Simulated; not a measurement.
Relaxation of AlH3 (multiplicity 1). Method: CAM-B3LYP/def2-TZVP, unrestricted as run.

Input:
```yaml
crystal:
  periodic: [false, false, false]
  atoms:
    - { symbol: Al, position_ang: [-0.0174, -0.032, 0.0042] }
    - { symbol: H, position_ang: [0.6512, -0.4216, 1.3427] }
    - { symbol: H, position_ang: [-0.3125, 1.5111, -0.2738] }
    - { symbol: H, position_ang: [-0.3214, -1.0576, -1.0731] }
basis:
  gaussian: { orbitals: def2-TZVP }
hamiltonian:
  xc: cam_b3lyp
magnetization:
  spin_polarized: true
  initial_magnetization: 0
relax:
  f_tol: 0.004
  max_steps: 150
  escape_saddle: false
```

Output:

```
[...]
integrals: 0.01 GiB planned
391 factors; their error is unknown
integrals: 0.04 GiB planned
165 factors; integrals over basis functions are off by at most 8.2e-6 eV
mean field: 0.16 GiB planned
mean field evaluation 1: about -6644.8763 eV, gradient 6.1e0 eV
mean field evaluation 2: about -6645.1197 eV, gradient 1.1e0 eV
mean field evaluation 4: about -6645.1267 eV, gradient 6.2e-2 eV
mean field evaluation 8: about -6645.1349 eV, gradient 8.5e-4 eV
mean field -6645.13493707 eV, -244.2042047032 hartree, gradient 1.5e-5 eV, S^2 0.000000; 0 other end points of the search recorded, 0 dependent functions left out
the calculation of the forces begins
reference -6645.13505007 eV, -244.2042088558 hartree; 8, 8 occupied and 47, 47 virtual orbitals, 391 factors
relax step   1: F+E_penalty+E_count = -6645.13493707 eV  Δ(F+E_penalty+E_count) = +0.000e0 eV  max|allowed force component| = 1.048e0 eV/Å  Δτ_max = 0.0000 Å  (21 SCF iters, accepted)
these checks for a lower state are left out or cut short: starts, cluster_reference, orbital_swaps, neighbouring_geometries, increment
integrals: 0.01 GiB planned
391 factors; their error is unknown
integrals: 0.04 GiB planned
165 factors; integrals over basis functions are off by at most 8.3e-6 eV
mean field: 0.16 GiB planned
mean field evaluation 16: about -6645.1694 eV, gradient 2.5e-5 eV
mean field -6645.16943861 eV, -244.2054726113 hartree, gradient 2.5e-5 eV, S^2 0.000000; 0 other end points of the search recorded, 0 dependent functions left out
the calculation of the forces begins
reference -6645.16955184 eV, -244.2054767724 hartree; 8, 8 occupied and 47, 47 virtual orbitals, 391 factors
relax step   2: F+E_penalty+E_count = -6645.16943861 eV  Δ(F+E_penalty+E_count) = -3.450e-2 eV  max|allowed force component| = 2.228e-1 eV/Å  Δτ_max = 0.0431 Å  (21 SCF iters, accepted)
these checks for a lower state are left out or cut short: starts, cluster_reference, orbital_swaps, neighbouring_geometries, increment
integrals: 0.01 GiB planned
391 factors; their error is unknown
integrals: 0.04 GiB planned
165 factors; integrals over basis functions are off by at most 8.3e-6 eV
mean field: 0.16 GiB planned
mean field -6645.17237150 eV, -244.2055803929 hartree, gradient 2.2e-5 eV, S^2 0.000000; 0 other end points of the search recorded, 0 dependent functions left out
the calculation of the forces begins
reference -6645.17248480 eV, -244.2055845566 hartree; 8, 8 occupied and 47, 47 virtual orbitals, 391 factors
relax step   3: F+E_penalty+E_count = -6645.17237150 eV  Δ(F+E_penalty+E_count) = -2.933e-3 eV  max|allowed force component| = 3.119e-3 eV/Å  Δτ_max = 0.0148 Å  (21 SCF iters, accepted)
integrals: 0.01 GiB planned
391 factors; their error is unknown
integrals: 0.04 GiB planned
165 factors; integrals over basis functions are off by at most 8.3e-6 eV
mean field: 0.16 GiB planned
mean field evaluation 32: about -6645.1724 eV, gradient 1.2e-4 eV
mean field -6645.17237150 eV, -244.2055803929 hartree, gradient 2.4e-5 eV, S^2 0.000000; 1 other end points of the search recorded, 0 dependent functions left out
the calculation of the forces begins
reference -6645.17248480 eV, -244.2055845566 hartree; 8, 8 occupied and 47, 47 virtual orbitals, 391 factors
Total energy: -6645.17248480 eV, -244.2055845566 hartree
Atom 0 at     0.000236     0.000088    -0.000103 Å, force    -0.001609    -0.001295     0.001009 eV/Å
Atom 1 at     0.655263    -0.433609     1.366560 Å, force    -0.000815     0.001440    -0.003119 eV/Å
Atom 2 at    -0.321022     1.518894    -0.273515 Å, force     0.001243    -0.002459     0.000404 eV/Å
Atom 3 at    -0.334577    -1.085473    -1.092942 Å, force     0.001181     0.002314     0.001707 eV/Å
Dipole moment:     0.000338     0.000163    -0.000133 e Å
```

Vibrations at the relaxed geometry, end of the output:

```
integrals: 0.01 GiB planned
391 factors; their error is unknown
integrals: 0.04 GiB planned
165 factors; integrals over basis functions are off by at most 8.3e-6 eV
mean field: 0.16 GiB planned
mean field -6645.17234440 eV, -244.2055793970 hartree, gradient 2.8e-6 eV, S^2 0.000000; 0 other end points of the search recorded, 0 dependent functions left out
the calculation of the forces begins
reference -6645.17245771 eV, -244.2055835613 hartree; 8, 8 occupied and 47, 47 virtual orbitals, 391 factors
Total energy: -6645.17248466 eV, -244.2055845517 hartree
Atom 0 at     0.000236     0.000088    -0.000103 Å, force    -0.001611    -0.001290     0.001006 eV/Å
Atom 1 at     0.655263    -0.433609     1.366560 Å, force    -0.000814     0.001437    -0.003118 eV/Å
Atom 2 at    -0.321022     1.518894    -0.273515 Å, force     0.001242    -0.002457     0.000403 eV/Å
Atom 3 at    -0.334577    -1.085473    -1.092942 Å, force     0.001182     0.002311     0.001709 eV/Å
Dipole moment:     0.000338     0.000163    -0.000132 e Å
Vibrations: 720.14 809.51 809.61 1957.38 1962.66 1962.80 cm⁻¹, zero-point energy 0.509705 eV
```

Outcome: the intended bonds are there, in a shape that is trigonal planar; minimum. No other multiplicity that converged ends lower. <S²> = 0.00. Bonds are judged by distance (1.2 times the sum of covalent radii, 1.32 for bridging hydrogen, 1.5 where pieces are held stiffly; atoms across a flat four-ring of two O, N, S or halogen bridges, and doubly bridged s-block atoms, are not joined).
